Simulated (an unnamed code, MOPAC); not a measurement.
Reaction (SMILES): FC(=CCl)F + 5 [H][H] (H2) -> 2 C (CH4) + Cl (HCl) + 2 F (HF)

Wanted: energy of full hydrogenation (enthalpy at 298 K), in kcal/mol. Conventions: non-relativistic; spin-orbit terms left out; dispersion terms only where a functional's name holds one. Ab initio and DFT rows: single points at B3LYP-D3(BJ) geometries (unnamed code), with unscaled harmonic terms from B3LYP/6-31G* (unnamed code) at its own minima. Semi-empirical rows: MOPAC heats of formation at their own minima for 298 K.

| species | coefficient | E at B3LYP/STO-3G (unnamed code), Eh | E at wB97X-V/def2-TZVPD (unnamed code), Eh | H(298 K) - E, kcal/mol | heat of formation at MNDO (MOPAC), kcal/mol |
|---|---|---|---|---|---|
| FC(F)=CCl | -1 | -727.77217 | -736.63693 | 21.20 | -89.87 |
| [H][H] (H2) | -5 | -1.16533 | -1.17238 | 8.44 | 0.72 |
| C (CH4) | +2 | -40.03875 | -40.51531 | 30.76 | -11.96 |
| Cl (HCl) | +1 | -455.75822 | -460.74931 | 6.28 | -15.26 |
| F (HF) | +2 | -98.92058 | -100.45520 | 7.76 | -59.74 |

Measured values: Active Thermochemical Tables 1.112 (ions: stationary electron), as tabulated in the package chemicals; CRC Handbook, as tabulated in the package chemicals; they hold spin-orbit and core effects, anharmonicity. For FC(F)=CCl (energy of full hydrogenation (enthalpy at 298 K)) the tabulated value and CCSD(T)/CBS(cc-pV(T+d)Z,cc-pV(Q+d)Z) (unnamed code) part by 7.8 kcal/mol: this molecule has no other conformer, so the table's entry is suspect, and differences from it are not the levels' errors alone.  Value to compare with, the measured value: -112.6 kcal/mol. 1 Eh = 627.5095 kcal/mol.

Q: Work the quantity out at each level, and compare with the measured value.

A: 
- B3LYP/STO-3G: the sum of coefficient times E is -0.07806 Eh, or -48.98 kcal/mol; the thermal terms add 19.92. Result: -29.1 kcal/mol. It differs from the tabulated value by 83.5 kcal/mol, far more than the doubt about that value.
- wB97X-V/def2-TZVPD: the sum of coefficient times E is -0.19150 Eh, or -120.17 kcal/mol; the thermal terms add 19.92. Result: -100.2 kcal/mol. It differs from the tabulated value by 12.4 kcal/mol, much of which may be the fault of that value.
- MNDO: the sum of coefficient times heat of formation is -72.39 kcal/mol; it needs no thermal term. It differs from the tabulated value by 40.2 kcal/mol, far more than the doubt about that value.
